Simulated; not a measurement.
Input file:

```yaml
crystal:
  periodic: [false, false, false]
  atoms:
    - {symbol: Al, position_ang: [0.000000, 0.000000, 0.000000]}
    - {symbol: S, position_ang: [0.000000, 0.000000, 3.740000]}
basis:
  gaussian: {orbitals: 6-31G}
magnetization: {spin_polarized: true, initial_magnetization: 1}
correlation: {method: ccsdt_q, electrons: outside_noble_gas}
```

```sh
$ dft run in.yaml --threads 1 --pin off --events-out ev --progress --plain --max-ram 2393MiB
```

Log:

```
487 factors; integrals over basis functions are off by at most 6.7e-8 eV
mean field evaluation 1: about -17394.2519 eV, gradient 1.2e1 eV
mean field evaluation 2: about -17394.2523 eV, gradient 1.2e1 eV
mean field evaluation 4: about -17396.1581 eV, gradient 1.0e0 eV
mean field evaluation 8: about -17396.1813 eV, gradient 2.7e-2 eV
mean field evaluation 16: about -17396.2349 eV, gradient 4.0e-1 eV
mean field evaluation 32: about -17397.2162 eV, gradient 1.0e-1 eV
mean field evaluation 64: about -17396.1813 eV, gradient 3.8e-4 eV
mean field evaluation 96: about -17396.1533 eV, gradient 2.3e-5 eV
mean field evaluation 128: about -17394.4344 eV, gradient 1.3e1 eV
mean field evaluation 160: about -17392.3344 eV, gradient 1.2e1 eV
...
cycle  33  -2.10780691 eV  change    2.3e-6 eV  update   5.3e-6
cycle  34  -2.10780644 eV  change    4.7e-7 eV  update   3.5e-6
cycle  35  -2.10780714 eV  change   -7.0e-7 eV  update   3.8e-6
cycle  36  -2.10780806 eV  change   -9.2e-7 eV  update   2.8e-6
cycle  37  -2.10780937 eV  change   -1.3e-6 eV  update   1.8e-6
cycle  38  -2.10781042 eV  change   -1.1e-6 eV  update   1.7e-6
cycle  39  -2.10781116 eV  change   -7.4e-7 eV  update   9.3e-7
cycle  40  -2.10781196 eV  change   -8.0e-7 eV  update   5.6e-7
cycle  41  -2.10781227 eV  change   -3.1e-7 eV  update   4.6e-7
cycle  42  -2.10781247 eV  change   -2.0e-7 eV  update   3.3e-7
perturbative correction -0.01056442 eV, -0.0003882351 hartree
Total energy: -17399.33621630 eV, -639.4138122553 hartree
```

For the same geometry and basis full CI lies 8.0 meV higher. The determinant has ⟨S²⟩ = 1.47, so this isn't a pure spin state.

Ran on 1 thread of INTEL XEON PLATINUM 8581C, shared host: 11 s wall, 0.22 GiB peak host memory.

Hardware used for the timed run behind this: one thread of Intel Xeon Platinum 8581C. The machine was shared, and the program was a development build.
